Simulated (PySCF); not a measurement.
**SiH2Cl− (SMILES [SiH2-]Cl): CCSDT/STO-3G**

What is the energy change on altering one bond length of SiH2Cl− at CCSDT/STO-3G? The job is set up through a Python script.

The results are computed with PySCF 2.14.0.

11 further runs of the same task are left out: 3 that didn't finish, 8 set aside as unsound or not needed.

## 1. The system as given

SiH2Cl− has 4 atoms, charge -1, and is taken as a singlet. SMILES: `[SiH2-]Cl`. The shape is that of a GFN2-xTB optimisation.

Bond lengths: Si1–Cl2 2.290 Å, Si1–H3 1.492 Å, Si1–H4 1.493 Å. Angles: Cl2–Si1–H3 95.2°, Cl2–Si1–H4 94.9°, H3–Si1–H4 98.8°.

## 2. The energy at CCSDT/STO-3G

Input file job.py:

```python
from pyscf import gto, scf, cc

mol = gto.M(
    atom=[
    ('Si', (-0.487890, 0.431230, 0.253920)),
    ('Cl', (1.672110, -0.122480, 0.774530)),
    ('H', (-0.971070, -0.977580, 0.165380)),
    ('H', (-0.213160, 0.668840, -1.193830)),
],
    max_memory=1860,
    spin=0,
    basis='sto-3g',
    charge=-1,
    verbose=3,
)

myscf = scf.RHF(mol)
myscf.conv_tol = 1e-10
myscf.kernel()
if not myscf.converged:
    myscf = myscf.newton().run(myscf.mo_coeff, myscf.mo_occ)

mycc = cc.CCSDT(myscf, frozen=10)
mycc.kernel()
e_final = mycc.e_tot
print('E(%s) = %.9f' % ('CCSDT', e_final))
```

Run with:

```bash
$ OMP_NUM_THREADS=1 python job.py
```

Output:

```text
converged SCF energy = -741.238936619013
_make_eris_incore_RCCSDT

WARN: A large `blksize` is being used, which may cause large memory consumption
      for storing contraction intermediates. If memory is sufficient, consider using
      `pyscf.cc.rccsdt_highm.RCCSDT` instead.

RCCSDT converged
E(RCCSDT) = -741.287989477264   E_corr = -0.04905285825101718
E_corr(same-spin) = -0.000492608043028319
E_corr(oppo-spin) = -0.0485602502079889
E(CCSDT) = -741.287989477
```

Wall time 0.67 s (1 thread of Arm Neoverse V2, shared host); peak memory 0.1 GiB.

## 3. The distorted shape, same level

Input file start.xyz:

```xyz
4
ClH2Si
Si     0.091930     2.121813     0.360169
Cl     2.251930     1.568103     0.880779
H     -0.971070    -0.977580     0.165380
H      0.366660     2.359423    -1.087581
```

Input file run.py:

```python
from pyscf import gto, cc

mol = gto.M(
    atom='start.xyz',
    charge=-1,
    verbose=3,
    basis='sto-3g',
    max_memory=1860,
)

mf = mol.RHF()
mf.conv_tol = 1e-10
mf.kernel()
if not mf.converged:
    mf = mf.newton().run(mf.mo_coeff, mf.mo_occ)

mycc = cc.CCSDT(mf, frozen=10)
mycc.kernel()
e_tot = mycc.e_tot
print(f'total energy: {e_tot:.8f} hartree')
```

Run with:

```bash
$ OMP_NUM_THREADS=1 python run.py
```

Output:

```text
converged SCF energy = -740.988234810716
_make_eris_incore_RCCSDT

WARN: A large `blksize` is being used, which may cause large memory consumption
      for storing contraction intermediates. If memory is sufficient, consider using
      `pyscf.cc.rccsdt_highm.RCCSDT` instead.

RCCSDT converged
E(RCCSDT) = -741.1217629181065   E_corr = -0.1335281073905999
E_corr(same-spin) = -0.00189187717708444
E_corr(oppo-spin) = -0.131636230213516
total energy: -741.12176292 hartree
```

Run time: 0.87 s. Hardware: 1 thread of Arm Neoverse V2, shared host; peak memory 0.12 GiB.

## 4. Results

Level: CCSDT/STO-3G, 10 core orbitals frozen.

| quantity | value |
| --- | --- |
| first shape: total energy | -741.28799 Eh |
| first shape: HOMO energy (Hartree–Fock orbitals) | 1.55 eV |
| first shape: LUMO energy (Hartree–Fock orbitals) | 16.72 eV |
| first shape: HOMO–LUMO gap (to an unbound level, set by the basis) | 15.17 eV |
| first shape: correlation energy (10 core orbitals frozen) | -49.1 mEh |
| first shape: T1 diagnostic | 0.006 |
| distorted shape: total energy | -741.12176 Eh |
| distorted shape: HOMO energy (Hartree–Fock orbitals) | 3.92 eV |
| distorted shape: LUMO energy (Hartree–Fock orbitals) | 10.14 eV |
| distorted shape: HOMO–LUMO gap (to an unbound level, set by the basis) | 6.22 eV |
| distorted shape: correlation energy (10 core orbitals frozen) | -133.5 mEh |
| distorted shape: T1 diagnostic | 0.127 |
| energy change with the Si1–H3 bond stretched from 1.492 to 3.282 Å | 4.523 eV |

**Reading.** With the Si1–H3 bond stretched from 1.492 to 3.282 Å the energy rises by 4.52 eV (104 kcal/mol). The first shape isn't relaxed at this level, so the change isn't measured from a minimum. The minimal basis adds a large error of its own. The HOMO (first shape) lies at positive energy, 1.55 eV: the electron is unbound at this level or held by a compact basis; values depend on the basis. The T1 diagnostic (distorted shape) of 0.127 is above the customary mark for such species, so a single reference may not serve. Mulliken charges (distorted shape) of the mean-field density run from -0.61 on H3 to +0.45 on Si1. The HOMO (distorted shape) lies at positive energy, 3.92 eV: the electron is unbound at this level or held by a compact basis; values depend on the basis.
